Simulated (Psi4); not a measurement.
**HNO3 (nitric acid) at PBE0/cc-pVDZ (sweep point 6)**

Aim: the vertical singlet–triplet gap of HNO3 (nitric acid) at PBE0/cc-pVDZ (sweep point 6), from 2 runs. 

The calculation is run with Psi4 1.11.

4 further runs of the same task are left out: 4 set aside as unsound or not needed.

## 1. The molecule

HNO3: 5 atoms, total charge 0, spin state singlet. As SMILES, `O=[N+]([O-])O`. The coordinates come from a GFN2-xTB relaxation. This is one conformer, not always the lowest.

Bond lengths: O1–N2 1.175 Å, N2–O3 1.185 Å, N2–O4 1.391 Å, O4–H5 0.973 Å. Angles: O1–N2–O3 130.4°, O1–N2–O4 114.4°, O3–N2–O4 115.3°, N2–O4–H5 111.0°.

## 2. The energy at PBE0/cc-pVDZ (sweep point 6)

The input, calc.inp:

```
memory 1.6 GB

molecule mol {
  0 1
  O      1.318740    -0.318760     0.748000
  N      0.260500    -0.302640     0.238440
  O     -0.568430    -1.146740     0.163380
  O     -0.063720     0.904390    -0.372480
  H     -0.947090     0.863740    -0.777330
  symmetry c1
}

set puream true
set scf_type pk
set dft_radial_points 99
set dft_spherical_points 590

e, wfn = energy("pbe0/cc-pVDZ", return_wfn=True)
```

The run is started by

```sh
psi4 -n 1 calc.inp calc.out
```

calc.out (excerpt; [...] marks lines left out):

```text
[...]
  Running in c1 symmetry.
[...]
  Nuclear repulsion =  128.106397816825250
[...]
  Multiplicity = 1
[...]
  Nalpha       = 16
  Nbeta        = 16
[...]
    Number of basis functions: 61
[...]
   @RKS iter   1:  -280.42730536649537    7.29911e-02   1.24324e-02 ADIIS/DIIS
[...]
   @RKS iter   9:  -280.62126406607490   -5.51671e-09   3.29242e-07 DIIS
[...]
    Orbital Energies [Eh]
    ---------------------
    Doubly Occupied:
       1A    -19.305394     2A    -19.277359     3A    -19.274178
       4A    -14.697504     5A     -1.351478     6A     -1.158503
       7A     -1.116480     8A     -0.735026     9A     -0.615803
      10A     -0.613503    11A     -0.569649    12A     -0.486630
      13A     -0.385588    14A     -0.371315    15A     -0.357862
      16A     -0.334249
[...]
  @RKS Final Energy:  -280.62126406607490
   => Energetics <=
    Nuclear Repulsion Energy =            128.1063978168252504
    One-Electron Energy =                -638.4372539162827707
    Two-Electron Energy =                 254.5508772270898135
    DFT Exchange-Correlation Energy =     -24.8412851937072219
    Empirical Dispersion Energy =           0.0000000000000000
    VV10 Nonlocal Energy =                  0.0000000000000000
    Total Energy =                       -280.6212640660749003
[...]
 Multipole Moments:
 ------------------------------------------------------------------------------------
     Multipole            Electronic (a.u.)      Nuclear  (a.u.)        Total (a.u.)
 ------------------------------------------------------------------------------------
 L = 1.  Multiply by 2.5417464519 to convert [e a0] to [Debye]
 Dipole X            :          0.4009689           -1.0913324           -0.6903635
 Dipole Y            :         -0.5552181            0.9938398            0.4386217
 Dipole Z            :          0.4008286           -0.8951710           -0.4943424
 Magnitude           :                                                    0.9557014
[...]
```

It took 11 s on 1 thread of Intel Xeon Platinum 8488C (Sapphire Rapids), shared host; peak memory 0.72 GiB.

## 3. The triplet

The input, job.dat:

```
memory 1600 MB

molecule {
  0 3
  O      1.318740    -0.318760     0.748000
  N      0.260500    -0.302640     0.238440
  O     -0.568430    -1.146740     0.163380
  O     -0.063720     0.904390    -0.372480
  H     -0.947090     0.863740    -0.777330
  units angstrom
  symmetry c1
}

set basis cc-pVDZ
set reference uks
set puream true
set scf_type pk
set dft_radial_points 99
set dft_spherical_points 590
set maxiter 150

e, wfn = energy("pbe0", return_wfn=True)
```

The run is started by

```sh
psi4 job.dat job.out -n 1
```

job.out (excerpt; [...] marks lines left out):

```text
[...]
  Running in c1 symmetry.
[...]
  Nuclear repulsion =  128.106397816825250
[...]
  Multiplicity = 3
[...]
  Nalpha       = 17
  Nbeta        = 15
[...]
    Number of basis functions: 61
[...]
   @UKS iter   1:  -280.34851340812264    1.51783e-01   8.66660e-03 DIIS/ADIIS
[...]
   @UKS iter  12:  -280.45079636295674   -1.60638e-07   3.99201e-07 DIIS
[...]
   @S^2 Observed:                2.013603864E+00
[...]
    Orbital Energies [Eh]
    ---------------------
    Alpha Occupied:
       1A    -19.318293     2A    -19.300339     3A    -19.287413
       4A    -14.601476     5A     -1.356079     6A     -1.179316
       7A     -1.104908     8A     -0.730520     9A     -0.641192
      10A     -0.626226    11A     -0.587990    12A     -0.496302
      13A     -0.408457    14A     -0.406298    15A     -0.396376
      16A     -0.383828    17A     -0.161757
    Alpha Virtual:
      18A      0.047556    19A      0.121313    20A      0.285170
      21A      0.406319    22A      0.569367    23A      0.687220
      24A      0.698222    25A      0.708759    26A      0.814739
[...]
  @UKS Final Energy:  -280.45079636295674
   => Energetics <=
    Nuclear Repulsion Energy =            128.1063978168252504
    One-Electron Energy =                -638.4852512920122081
    Two-Electron Energy =                 254.8083309870592075
    DFT Exchange-Correlation Energy =     -24.8802738748290047
    Empirical Dispersion Energy =           0.0000000000000000
    VV10 Nonlocal Energy =                  0.0000000000000000
    Total Energy =                       -280.4507963629567371
[...]
 Multipole Moments:
 ------------------------------------------------------------------------------------
     Multipole            Electronic (a.u.)      Nuclear  (a.u.)        Total (a.u.)
 ------------------------------------------------------------------------------------
 L = 1.  Multiply by 2.5417464519 to convert [e a0] to [Debye]
 Dipole X            :          0.3792420           -1.0913324           -0.7120905
 Dipole Y            :         -0.7463330            0.9938398            0.2475069
 Dipole Z            :          0.4627840           -0.8951710           -0.4323870
 Magnitude           :                                                    0.8690748
[...]
```

Wall time 12 s (1 thread of Intel Xeon Platinum 8488C (Sapphire Rapids), shared host); peak memory 0.71 GiB.

## 4. Outcome

At PBE0/cc-pVDZ (sweep point 6):

```
                                        quantity          value
                           singlet: total energy  -280.62126 Eh
                          singlet: dipole moment         2.43 D
                            singlet: HOMO energy       -9.10 eV
                            singlet: LUMO energy       -1.31 eV
                          singlet: HOMO–LUMO gap        7.78 eV
                           triplet: total energy  -280.45080 Eh
                          triplet: dipole moment         2.21 D
     triplet: HOMO energy (highest over α and β)       -4.40 eV
                                   triplet: ⟨S²⟩          2.014
vertical energy of the triplet above the singlet       4.639 eV
```

**Reading.** At this shape the triplet lies 4.64 eV (448 kJ/mol) above the singlet.
